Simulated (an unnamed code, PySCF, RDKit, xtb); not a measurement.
**C4H5F: from the formula to a structure**

Only the formula C4H5F is given. Aim: find the structure of lowest free energy at 298.15 K, then its properties.

The funnel: GFN2-xTB relaxations, single points with a density functional, relaxations at r2SCAN-D4/def2-SVP, harmonic vibrations, and a last energy at a higher level. All values are calculated.

4 further runs of the same task are left out: 4 set aside as unsound or not needed.

### Step 1. Candidates

All bonding patterns within simple valence rules are listed by program: one Lewis structure each, at most two rings and one unusual centre or charged pair. O–O, O–halogen and N–halogen bonds and N–N–N chains are not drawn. That gives 93 candidates, of which 2 could not be built in three dimensions.

c017 [C]=CCCF (triplet); c021 [CH]CC(=C)F (triplet); c025 [CH]/C=C(\C)F; c038 FC1[C]CC1 (triplet); c043 C[C@H]1[C][C@@H]1F; c044 FC=C1CC1; c045 CC1(F)C=C1; c078 [CH]C1(F)CC1 (triplet); c082 C[C]/C=C\F; c089 C/C=C/[C]F (triplet); c095 [CH][C@H](F)C=C; c102 C/C=C\[C]F; c127 C[C]/C=C/F; c137 [C]=C(C)CF (triplet); c144 C/C=C/[C]F; c148 [CH][C@H](F)C=C (triplet); c160 C=CC[C]F (triplet); c163 [CH]/C(F)=C/C (triplet); c169 [CH]/C(F)=C\C (triplet); c193 C#C[C@H](C)F; c211 C=C[C]CF; c214 F[C@]12C[C@H]1C2; c224 FC1[C]CC1; c234 FCC1[C]C1 (triplet); c237 F[C@@H]1C=CC1; c243 C[C@@H]1[C][C@@H]1F; c249 CC1=C[C@@H]1F; c256 [C]=C[C@H](C)F (triplet); c259 [CH]/C(F)=C/C; c271 [C]=C(C)CF; c275 [CH]C1(F)CC1; c279 [CH][C@H]1C[C@@H]1F; c322 C[C]/C=C/F (triplet); c325 CCC#CF; c343 [CH]/C=C\CF (triplet); c349 [CH]C(C)=CF (triplet); c361 FCC1=CC1; c377 FCC1C=C1; c408 [CH][C@@H]1C[C@@H]1F; c410 FC1C[C]C1; and 51 more.

Candidates are built by distance geometry, with a force field where one applies, in up to four conformers (letters a to d).

### Step 2. Cheap relaxation of all starts

All 118 starts are relaxed the same way. One of them, c807a (enumerated, embedded by distance geometry and MMFF94), in full:

Input file start.xyz:

```xyz
10
c807a
C     -1.260100    -0.293303    -0.840495
C     -0.023897    -0.750302    -0.878325
C      1.078504    -0.032925    -1.506791
C      0.261435    -2.052248    -0.310681
F      0.548679    -3.189946     0.275822
H     -2.087425    -0.871012    -0.341760
H     -1.502463     0.710653    -1.272371
H      1.591791    -0.599751    -2.305787
H      1.899139     0.190254    -0.770012
H      0.801939     0.947758    -1.929953
```

The run is started by

```sh
xtb start.xyz --gfn 2 --opt
```

Output, shortened:

```text
* xtb version 6.7.1
[...]
          :  # basis functions                  25          :
[...]
          :  # electrons                        28          :
[...]
          :  Hamiltonian                  GFN2-xTB          :
[...]
          :  net charge                          0          :
          :  unpaired electrons                  0          :
[...]
   *** convergence criteria satisfied after 17 iterations ***
[...]
   *** GEOMETRY OPTIMIZATION CONVERGED AFTER 20 ITERATIONS ***
[...]
   *** convergence criteria satisfied after 3 iterations ***
[...]
         ::                     SUMMARY                     ::
         :::::::::::::::::::::::::::::::::::::::::::::::::::::
         :: total energy             -15.692767331655 Eh    ::
         :: gradient norm              0.000630203649 Eh/a0 ::
         :: HOMO-LUMO gap              1.416037941007 eV    ::
         ::.................................................::
         :: SCC energy               -15.879342193420 Eh    ::
         :: -> isotropic ES            0.004864523230 Eh    ::
         :: -> anisotropic ES         -0.000181241410 Eh    ::
         :: -> anisotropic XC          0.006994800397 Eh    ::
         :: -> dispersion             -0.004723949648 Eh    ::
         :: repulsion energy           0.186574861765 Eh    ::
         :: add. restraining           0.000000000000 Eh    ::
         :: total charge               0.000000000000 e     ::
         :::::::::::::::::::::::::::::::::::::::::::::::::::::
[...]
        14        2.0000           -0.3764342             -10.2433 (HOMO)
        15                         -0.3243957              -8.8273 (LUMO)
[...]
          | TOTAL ENERGY              -15.692767331655 Eh   |
          | GRADIENT NORM               0.000630203649 Eh/α |
          | HOMO-LUMO GAP               1.416037941007 eV   |
           -------------------------------------------------
[...]
```

### Step 3. What the search left

118 of the 118 relaxations converged; 11 ended on a minimum already found. 107 distinct structures remain, the lowest 22 here:

```
label  start             SMILES after     spin  energy (kcal/mol)           note
c688a  drawn                 FC1=CCC1  singlet                0.0               
c545a  drawn                C=C/C=C/F  singlet                3.9               
c237a  drawn            F[C@@H]1C=CC1  singlet                4.0               
c590a  drawn                C=CC(=C)F  singlet                4.2               
c535a  drawn                C=C/C=C\F  singlet                4.8               
c095b  drawn                C=C/C=C/F  singlet                5.9  bonds changed
c861a  drawn                   CC#CCF  singlet                7.7               
c044a  drawn                 FC=C1CC1  singlet                8.3               
c727a  drawn            C=C1C[C@@H]1F  singlet               11.4               
c747a  drawn                   C#CCCF  singlet               12.3               
c774a  drawn                C=C=C(C)F  singlet               12.6               
c747b  drawn                   C#CCCF  singlet               13.2               
c193a  drawn             C#C[C@H](C)F  singlet               13.2               
c457a  drawn                  CC=C=CF  singlet               13.5               
c325a  drawn                   CCC#CF  singlet               14.1               
c794b  drawn                  C=C=CCF  singlet               15.1               
c541a  drawn   F[C@H]1[C@H]2C[C@@H]12  singlet               16.0               
c593a  drawn  F[C@@H]1[C@H]2C[C@@H]12  singlet               16.0               
c214a  drawn         F[C@]12C[C@H]1C2  singlet               19.6               
c650a  drawn            CC1=C[C@@H]1F  singlet               21.5  bonds changed
c707a  drawn               CC1(F)C=C1  singlet               25.2  bonds changed
c628a  drawn               CC1=C(F)C1  singlet               27.6
```

GFN2-xTB has no spin polarisation, so it can't rank spin states and is rough for open shells.

### Step 4. Single points on the low minima

A choice of the minima (the low ones first, few conformers of a pattern, up to a cap) and the lowest that fell apart get a single point at r2SCAN-D4/def2-SVP on the tight-binding geometry, and one at HF/STO-3G for comparison. The lowest singlets are also tried as triplets at the same geometry (label ending in t). Within 40 kcal/mol but not screened, among others: c541a, c593a, c214a, c650a, c707a, c628a, c361a, c715a, c469a, c377b. The first, c688a:

Input file input.yaml:

```yaml
crystal:
  periodic: [false, false, false]
  atoms:
    - symbol: C
      position_ang: [-1.753382, -0.164818, -3.337949]
    - symbol: C
      position_ang: [-1.274264, 0.968226, -2.845480]
    - symbol: C
      position_ang: [-0.297081, 0.235340, -1.955976]
    - symbol: C
      position_ang: [-0.875832, -1.080328, -2.545784]
    - symbol: F
      position_ang: [-2.698005, -0.464561, -4.236794]
    - symbol: H
      position_ang: [-1.474942, 2.010617, -2.994273]
    - symbol: H
      position_ang: [0.751988, 0.410447, -2.185045]
    - symbol: H
      position_ang: [-0.461621, 0.363637, -0.888505]
    - symbol: H
      position_ang: [-1.390977, -1.719156, -1.831271]
    - symbol: H
      position_ang: [-0.174454, -1.676575, -3.125936]
basis:
  gaussian:
    orbitals: def2-SVP
hamiltonian:
  xc: {name: r2SCAN}
  dispersion: d4
scf:
  lower_state_search: "off"
total_charge: 0
```

The run is started by

```sh
dft run input.yaml --threads 2 --pin off --max-ram 4350MiB --events-out events.jsonl --progress --plain --runs-dir runs
```

Output, shortened:

```text
Warning: RAYON_NUM_THREADS=2 ignored (pool sized by the plan → 2); use --threads N
Functional definition: r2SCAN
  name "r2SCAN"
[...]
1070 factors; their error is unknown
[...]
mean field -6935.67720894 eV, -254.8814362575 hartree, gradient 2.8e-6 eV, S^2 0.000000; 0 other end points of the search recorded, 0 dependent functions left out
reference -6935.67721701 eV, -254.8814365542 hartree; 19, 19 occupied and 76, 76 virtual orbitals, 1070 factors
Total energy: -6935.71926525 eV, -254.8829817986 hartree
Checks for a lower state left out: stability, starts, cluster_reference, orbital_swaps, neighbouring_geometries, increment
```

Run time: 2.3 s. Hardware: 2 threads of Intel Xeon at 2.50GHz (Skylake/Cascade Lake), shared host.

Relative energies in kcal/mol, each column from its lowest structure that stays in one piece:

```
 label         SMILES     spin  GFN2-xTB  HF/STO-3G  r2SCAN-D4/def2-SVP
 c590a      C=CC(=C)F  singlet       4.2       16.6                 0.0
 c535a      C=C/C=C\F  singlet       4.8       17.1                 2.3
 c545a      C=C/C=C/F  singlet       3.9       17.1                 3.1
 c095b      C=C/C=C/F  singlet       5.9       18.9                 6.8
 c688a       FC1=CCC1  singlet       0.0        0.0                 9.0
 c237a  F[C@@H]1C=CC1  singlet       4.0        7.8                13.5
 c774a      C=C=C(C)F  singlet      12.6       27.2                16.1
 c794b        C=C=CCF  singlet      15.1       33.6                19.3
 c457a        CC=C=CF  singlet      13.5       28.7                19.3
 c044a       FC=C1CC1  singlet       8.3       23.3                19.5
 c861a         CC#CCF  singlet       7.7       16.6                20.2
 c193a   C#C[C@H](C)F  singlet      13.2       21.0                23.1
 c727a  C=C1C[C@@H]1F  singlet      11.4       28.0                23.3
 c747a         C#CCCF  singlet      12.3       21.5                23.5
 c747b         C#CCCF  singlet      13.2       21.8                24.5
 c325a         CCC#CF  singlet      14.1       18.8                34.0
c590at      C=CC(=C)F  triplet         –          –                71.2
c535at      C=C/C=C\F  triplet         –          –                73.3
```

Measured from c590a, GFN2-xTB misplaces c325a by 24 kcal/mol against r2SCAN-D4/def2-SVP, so minima dropped on its energies alone could hide the lowest isomer.

### Step 5. Relaxing the best candidates

6 candidates are relaxed at r2SCAN-D4/def2-SVP (chosen among the lowest in one piece). The first, c590a:

Input file input.yaml:

```yaml
crystal:
  periodic: [false, false, false]
  atoms:
    - symbol: C
      position_ang: [-1.854593, 1.423695, -3.040487]
    - symbol: C
      position_ang: [-0.902293, 0.629162, -2.565808]
    - symbol: C
      position_ang: [-0.977162, -0.819236, -2.582278]
    - symbol: C
      position_ang: [-0.056137, -1.662096, -2.129754]
    - symbol: F
      position_ang: [-2.110566, -1.325427, -3.124309]
    - symbol: H
      position_ang: [-1.766209, 2.495535, -3.010104]
    - symbol: H
      position_ang: [-2.754807, 1.022456, -3.476074]
    - symbol: H
      position_ang: [0.002280, 1.028826, -2.130905]
    - symbol: H
      position_ang: [0.856484, -1.299593, -1.697071]
    - symbol: H
      position_ang: [-0.197600, -2.725816, -2.189838]
basis:
  gaussian:
    orbitals: def2-SVP
hamiltonian:
  xc: r2scan
  dispersion: d4
relax:
  f_tol: 0.003
scf:
  lower_state_search: off
```

The run is started by

```sh
dft run input.yaml --threads 2 --pin off --max-ram 4350MiB --events-out events.jsonl --progress --plain --runs-dir runs
```

Output, shortened:

```text
Warning: RAYON_NUM_THREADS=2 ignored (pool sized by the plan → 2); use --threads N
[...]
Functional definition: r2SCAN
  name "r2SCAN"
[...]
1070 factors; their error is unknown
[...]
mean field -6936.06909236 eV, -254.8958377077 hartree, gradient 7.4e-6 eV, S^2 0.000000; 0 other end points of the search recorded, 0 dependent functions left out
[...]
reference -6936.06910077 eV, -254.8958380168 hartree; 19, 19 occupied and 76, 76 virtual orbitals, 1070 factors
[...]
Atom 6 at    -2.777188     1.014040    -3.481430 Å, force    -0.000190     0.000245     0.000619 eV/Å
Atom 7 at     0.012990     1.042124    -2.129362 Å, force    -0.000467    -0.000023    -0.000080 eV/Å
Atom 8 at     0.871277    -1.292330    -1.685920 Å, force    -0.000486     0.000986    -0.000412 eV/Å
Atom 9 at    -0.203765    -2.756768    -2.188710 Å, force     0.000635     0.000669     0.000215 eV/Å
Dipole moment:     0.186765     0.164978     0.088339 e Å
Checks for a lower state left out: stability, starts, cluster_reference, orbital_swaps, neighbouring_geometries, increment
```

It took 16 s on 2 threads of Intel Xeon at 2.50GHz (Skylake/Cascade Lake), shared host.

Energy change by step (eV): 0.0000, -0.0387, -0.0418, -0.0424, -0.0424, -0.0424.

After the run. Bond lengths: C1–C2 1.343 Å, C2–C3 1.453 Å, C3–C4 1.342 Å, C3–F5 1.346 Å, C1–H6 1.093 Å, C1–H7 1.093 Å, C2–H8 1.095 Å, C4–H9 1.091 Å, C4–H10 1.091 Å. Some angles: C1–C2–C3 123.7°, C2–C3–C4 126.5°, C2–C3–F5 114.2°, C4–C3–F5 119.3°, C1–C2–H8 120.9°, C3–C2–H8 115.3°, C2–C1–H6 121.1°, C2–C1–H7 120.9°, C3–C4–H9 119.8°, C3–C4–H10 120.7°.

### Step 6. Ranking at r2SCAN-D4/def2-SVP

```
label     spin  r2SCAN-D4/def2-SVP (kcal/mol)  r2SCAN-D4/def2-SVP, relaxed (kcal/mol)  time
c590a  singlet                            0.0                                     0.0  16 s
c535a  singlet                            2.3                                     2.4  19 s
c545a  singlet                            3.1                                     3.0  16 s
c095b  singlet                            6.8                                     6.5  29 s
c688a  singlet                            9.0                                     9.0  20 s
c237a  singlet                           13.5                                    13.3  23 s
```

c590a: Bond lengths: C1–C2 1.343 Å, C2–C3 1.453 Å, C3–C4 1.342 Å, C3–F5 1.346 Å, C1–H6 1.093 Å, C1–H7 1.093 Å, C2–H8 1.095 Å, C4–H9 1.091 Å, C4–H10 1.091 Å. Some angles: C1–C2–C3 123.7°, C2–C3–C4 126.5°, C2–C3–F5 114.2°, C4–C3–F5 119.3°, C1–C2–H8 120.9°, C3–C2–H8 115.3°, C2–C1–H6 121.1°, C2–C1–H7 120.9°, C3–C4–H9 119.8°, C3–C4–H10 120.7°.

c535a: Bond lengths: C1–C2 1.346 Å, C2–C3 1.449 Å, C3–C4 1.343 Å, C4–F5 1.338 Å, C1–H6 1.095 Å, C1–H7 1.093 Å, C2–H8 1.096 Å, C3–H9 1.095 Å, C4–H10 1.094 Å. Some angles: C1–C2–C3 124.1°, C2–C3–C4 124.5°, C3–C4–F5 122.0°, C1–C2–H8 119.6°, C3–C2–H8 116.3°, C2–C1–H6 121.3°, C2–C1–H7 121.4°, C2–C3–H9 119.0°, C4–C3–H9 116.6°, C3–C4–H10 125.4°.

c545a: Bond lengths: C1–C2 1.346 Å, C2–C3 1.448 Å, C3–C4 1.342 Å, C4–F5 1.334 Å, C1–H6 1.093 Å, C1–H7 1.095 Å, C2–H8 1.098 Å, C3–H9 1.096 Å, C4–H10 1.096 Å. Some angles: C1–C2–C3 124.5°, C2–C3–C4 122.6°, C3–C4–F5 122.0°, C1–C2–H8 119.0°, C3–C2–H8 116.5°, C2–C1–H6 121.4°, C2–C1–H7 121.2°, C2–C3–H9 119.1°, C4–C3–H9 118.3°, C3–C4–H10 125.2°.

c095b: Bond lengths: C1–C2 1.340 Å, C1–C3 1.461 Å, C3–C4 1.345 Å, C2–F5 1.335 Å, C1–H6 1.096 Å, C2–H7 1.096 Å, C3–H8 1.098 Å, C4–H9 1.093 Å, C4–H10 1.095 Å. Some angles: C1–C2–F5 121.8°, C2–C1–C3 123.9°, C1–C3–C4 126.2°, C1–C2–H7 125.4°, F5–C2–H7 112.7°, C2–C1–H6 117.3°, C3–C1–H6 118.7°, C1–C3–H8 115.4°, C4–C3–H8 118.4°, C3–C4–H9 121.0°.

### Step 7. Are they minima? Harmonic frequencies

The lowest few in one piece go on as finalists (c688a, c237a drop out). Harmonic vibrations at r2SCAN-D4/def2-SVP test each finalist and give the zero-point energy and the thermal terms. The first, c590a:

Input file input.yaml:

```yaml
crystal:
  periodic: [false, false, false]
  atoms:
    - symbol: C
      position_ang: [-1.865503, 1.430118, -3.044391]
    - symbol: C
      position_ang: [-0.900834, 0.626208, -2.567094]
    - symbol: C
      position_ang: [-0.976536, -0.824670, -2.586208]
    - symbol: C
      position_ang: [-0.048575, -1.678239, -2.126648]
    - symbol: F
      position_ang: [-2.108828, -1.310337, -3.128444]
    - symbol: H
      position_ang: [-1.763641, 2.517360, -3.008423]
    - symbol: H
      position_ang: [-2.777188, 1.014040, -3.481430]
    - symbol: H
      position_ang: [0.012990, 1.042124, -2.129362]
    - symbol: H
      position_ang: [0.871277, -1.292330, -1.685920]
    - symbol: H
      position_ang: [-0.203765, -2.756768, -2.188710]
basis:
  gaussian:
    orbitals: def2-SVP
total_charge: 0
hamiltonian:
  xc: {name: r2SCAN}
  dispersion: d4
scf:
  lower_state_search: "off"
phonons: {}
```

The run is started by

```sh
dft run input.yaml --threads 2 --pin off --max-ram 4350MiB --events-out events.jsonl --progress --plain --runs-dir runs
```

Output, shortened:

```text
Warning: RAYON_NUM_THREADS=2 ignored (pool sized by the plan → 2); use --threads N
Functional definition: r2SCAN
  name "r2SCAN"
[...]
1070 factors; their error is unknown
[...]
mean field -6936.11162712 eV, -254.8974008314 hartree, gradient 6.1e-6 eV, S^2 0.000000; 0 other end points of the search recorded, 0 dependent functions left out
[...]
reference -6936.11163561 eV, -254.8974011432 hartree; 19, 19 occupied and 76, 76 virtual orbitals, 1070 factors
[...]
Atom 9 at    -0.203765    -2.756768    -2.188710 Å, force     0.000627     0.000682     0.000212 eV/Å
Dipole moment:     0.186764     0.164978     0.088339 e Å
Vibrations: 167.25 265.84 434.10 455.11 591.39 727.97 758.53 834.93 835.86 927.27 948.98 1015.12 1034.67 1286.12 1331.25 1374.19 1430.43 1659.12 1722.93 3156.14 3175.93 3178.99 3265.80 3291.81 cm⁻¹, zero-point energy 2.099655 eV
Checks for a lower state left out: stability, starts, cluster_reference, orbital_swaps, neighbouring_geometries, increment
```

Run time: 2.4 min. Hardware: 2 threads of Intel Xeon at 2.50GHz (Skylake/Cascade Lake), shared host.

### Step 8. Thermal terms of the finalists

At 298.15 K and 1 atm, ideal gas, rigid rotor and harmonic oscillator:

| label | SMILES | spin | point group | lowest mode (cm⁻¹) | zero-point (kcal/mol) | G − E (kcal/mol) |
| --- | --- | --- | --- | --- | --- | --- |
| c590a | C=CC(=C)F | singlet | Cs | 167 | 48.4 | 30.9 |
| c535a | C=C/C=C\F | singlet | Cs | 153 | 48.7 | 31.0 |
| c545a | C=C/C=C/F | singlet | Cs | 165 | 48.5 | 30.8 |
| c095b | C=C/C=C/F | singlet | C1 | 152 | 48.5 | 30.2 |

Chiral structures get −RT ln 2 for their mirror image.

### Step 9. The final energy

Each finalist gets a single point at CCSD(T)/def2-SVP + MP2/def2-TZVPP - MP2/def2-SVP.

c590a, CCSD(T)/def2-SVP:

Input file input.yaml:

```yaml
crystal:
  periodic: [false, false, false]
  atoms:
    - {symbol: C, position_ang: [-1.865503, 1.430118, -3.044391]}
    - {symbol: C, position_ang: [-0.900834, 0.626208, -2.567094]}
    - {symbol: C, position_ang: [-0.976536, -0.824670, -2.586208]}
    - {symbol: C, position_ang: [-0.048575, -1.678239, -2.126648]}
    - {symbol: F, position_ang: [-2.108828, -1.310337, -3.128444]}
    - {symbol: H, position_ang: [-1.763641, 2.517360, -3.008423]}
    - {symbol: H, position_ang: [-2.777188, 1.014040, -3.481430]}
    - {symbol: H, position_ang: [0.012990, 1.042124, -2.129362]}
    - {symbol: H, position_ang: [0.871277, -1.292330, -1.685920]}
    - {symbol: H, position_ang: [-0.203765, -2.756768, -2.188710]}
basis:
  gaussian:
    orbitals: def2-SVP
total_charge: 0
magnetization:
  spin_polarized: false
  initial_magnetization: 0
correlation:
  method: ccsd_t
  frozen_orbitals: {H: 0, F: 1, C: 1}
```

The run is started by

```sh
dft run input.yaml --threads 2 --pin off --max-ram 4350MiB --events-out events.jsonl --progress --plain --runs-dir runs
```

Output, shortened:

```text
Warning: RAYON_NUM_THREADS=2 ignored (pool sized by the plan → 2); use --threads N
Functional definition: HF
  name "HF"
[...]
970 factors; integrals over basis functions are off by at most 1.7e-3 eV
[...]
mean field -6900.28048267 eV, -253.5806305598 hartree, gradient 2.0e-6 eV, S^2 0.000000; 0 other end points of the search recorded, 0 dependent functions left out; unrestricted orbitals would lower it
5 core orbitals not correlated: weight in the atoms' cores, before any rotation towards them, 1.000 or more for the frozen orbitals, at most 0.000 for the correlated occupied ones
reference -6900.28048267 eV, -253.5806305598 hartree; 14, 14 occupied and 76, 76 virtual orbitals, 970 factors
second order -19.33176013 eV of doubles, -0.00000000 eV of singles
cycle   1  -19.84382178 eV  change   -5.1e-1 eV  update   1.0e-1
[...]
cycle  10  -20.50860104 eV  change    1.1e-5 eV  update   1.6e-5
perturbative correction -0.68967599 eV, -0.0253451251 hartree
Total energy: -6921.47875969 eV, -254.3596528719 hartree
```

Wall time 11 s (2 threads of Intel Xeon at 2.50GHz (Skylake/Cascade Lake), shared host).

### Step 10. c590a at MP2/def2-TZVPP

input.yaml: that of step 9 with these lines changed.

```diff
@@ -15,9 +15,6 @@
   gaussian:
-    orbitals: def2-SVP
+    orbitals: def2-TZVPP
 total_charge: 0
-magnetization:
-  spin_polarized: false
-  initial_magnetization: 0
 correlation:
-  method: ccsd_t
+  method: mp2
   frozen_orbitals: {H: 0, F: 1, C: 1}
```

The run is started by

```sh
dft run input.yaml --threads 2 --pin off --max-ram 4350MiB --events-out events.jsonl --progress --plain --runs-dir runs
```

Output, shortened:

```text
Warning: RAYON_NUM_THREADS=2 ignored (pool sized by the plan → 2); use --threads N
Functional definition: HF
  name "HF"
[...]
1366 factors; integrals over basis functions are off by at most 1.0e-3 eV
[...]
mean field -6908.37337363 eV, -253.8780388174 hartree, gradient 2.9e-6 eV, S^2 0.000000; 0 other end points of the search recorded, 0 dependent functions left out; unrestricted orbitals would lower it
[...]
5 core orbitals not correlated: weight in the atoms' cores, before any rotation towards them, 1.000 or more for the frozen orbitals, at most 0.000 for the correlated occupied ones
reference -6908.37337363 eV, -253.8780388174 hartree; 14, 14 occupied and 206, 206 virtual orbitals, 1366 factors
second order -24.16515543 eV of doubles, -0.00000000 eV of singles
Total energy: -6932.53852906 eV, -254.7660918996 hartree
```

Run time: 9.6 s. Hardware: 2 threads of Intel Xeon at 2.50GHz (Skylake/Cascade Lake), shared host.

[end of part 1 of 2]
